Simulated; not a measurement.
Input and output for C₃H₆ClF, SMILES `CC(C)(F)Cl`.

```yaml
crystal:
  periodic: [false, false, false]
  atoms:
    - {symbol: C, position_ang: [-1.211147, -0.114755, 0.374563]}
    - {symbol: C, position_ang: [-0.115723, 0.177743, -0.475043]}
    - {symbol: C, position_ang: [1.365202, -0.271951, 0.047662]}
    - {symbol: F, position_ang: [-0.188991, -0.284677, -1.825148]}
    - {symbol: Cl, position_ang: [0.054982, 1.933434, -0.683177]}
    - {symbol: H, position_ang: [-1.120503, 0.180924, 1.340424]}
    - {symbol: H, position_ang: [-1.211393, -1.258466, 0.494629]}
    - {symbol: H, position_ang: [-2.135257, 0.274634, -0.171137]}
    - {symbol: H, position_ang: [1.502962, 0.309197, 1.059077]}
    - {symbol: H, position_ang: [2.008238, 0.152801, -0.421627]}
    - {symbol: H, position_ang: [1.471899, -1.324733, 0.409511]}
basis:
  gaussian: {orbitals: def2-SVPD, final_grid: {core_spheres: 5, valence_spheres: 4, degree: 11}}
total_charge: 1
magnetization: {spin_polarized: true, initial_magnetization: 1}
hamiltonian: {xc: {name: SPW92}}
output: {forces: true}
```

```sh
$ dft run in.yaml --threads 4 --pin off --events-out ev --progress --plain --max-ram 10444MiB
```

Shortened log:

```
Functional definition: SPW92
1352 factors; their error is unknown
mean field evaluation 1: about -18318.0972 eV, gradient 6.8e1 eV
mean field evaluation 2: about -18240.0125 eV, gradient 1.5e2 eV
mean field evaluation 4: about -18335.6365 eV, gradient 3.4e1 eV
mean field evaluation 8: about -18340.3061 eV, gradient 1.4e0 eV
mean field evaluation 16: about -18340.2607 eV, gradient 4.5e-2 eV
mean field evaluation 32: about -18340.2607 eV, gradient 1.3e-5 eV
mean field -18340.26073168 eV, -673.9921504139 hartree, gradient 1.3e-5 eV, S^2 0.750690; 8 other end points of the search recorded, 0 dependent functions left out
reference -18340.26077023 eV, -673.9921518306 hartree; 25, 24 occupied and 133, 134 virtual orbitals, 1352 factors
Total energy: -18340.26077023 eV, -673.9921518306 hartree
Atom 0 at    -1.211147    -0.114755     0.374563 Å, force    -2.597014    -3.422014    -2.908044 eV/Å
Atom 1 at    -0.115723     0.177743    -0.475043 Å, force     3.022658    -0.071659    -4.077407 eV/Å
Atom 2 at     1.365202    -0.271951     0.047662 Å, force    -8.428084    -3.143627     9.303691 eV/Å
Atom 3 at    -0.188991    -0.284677    -1.825148 Å, force    -0.220880     0.373070     2.738015 eV/Å
Atom 4 at     0.054982     1.933434    -0.683177 Å, force     0.321675     0.133019     0.218813 eV/Å
Atom 5 at    -1.120503     0.180924     1.340424 Å, force     0.246663     1.772266     3.755074 eV/Å
Atom 6 at    -1.211393    -1.258466     0.494629 Å, force    -0.294647     0.867812    -0.340163 eV/Å
Atom 7 at    -2.135257     0.274634    -0.171137 Å, force     0.468043    -0.488498     0.803254 eV/Å
Atom 8 at     1.502962     0.309197     1.059077 Å, force    -0.730594    -0.724410    -1.233246 eV/Å
Atom 9 at     2.008238     0.152801    -0.421627 Å, force     8.786728     4.838119    -7.278590 eV/Å
Atom 10 at     1.471899    -1.324733     0.409511 Å, force    -0.574547    -0.134079    -0.981395 eV/Å
Dipole moment:     0.038641    -0.116516     0.644299 e Å
```

It took 3.1 s on 4 threads of an Arm Neoverse V1 on a shared host, with 0.29 GiB of host memory at the peak.
